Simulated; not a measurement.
Results of r²SCAN (plane waves, PAW) for rock-salt YN.

Settings: plane-wave cutoff 600 eV, 12×12×12 k mesh, scalar-relativistic PAW data made under PBE.

Computed at the level's own relaxed cell.

Q: Give the computed Voigt–Reuss–Hill bulk modulus, elastic constant C44, elastic constant C11, elastic constant C12 and Young modulus.

A: 
- Voigt–Reuss–Hill bulk modulus: 170 GPa
- elastic constant C44: 131 GPa
- elastic constant C11: 335 GPa
- elastic constant C12: 86.5 GPa
- Young modulus: 308 GPa

Elastic constants are with the ions relaxed.

The result took around 100 core-seconds (rough).

The program is a quantum-chemistry and plane-wave code.
